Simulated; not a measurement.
## How the surface energy of the (100) face of fcc Ir moves with the method

No measured value is used here.

```
level (code)     value (J/m²)
---------------  ------------
LDA             3.49
PBE             2.88
PBEsol    (withheld)
```

Problem. Fill in the missing entries.

Solution. 
- PBEsol, value (J/m²): 3.32

Density-functional levels without +SOC have no spin–orbit coupling. Computed faces are unreconstructed. Each level is taken at its own relaxed cell. The program's density-functional and Hartree–Fock values are scalar-relativistic unless marked +SOC, with PAW data made under PBE.
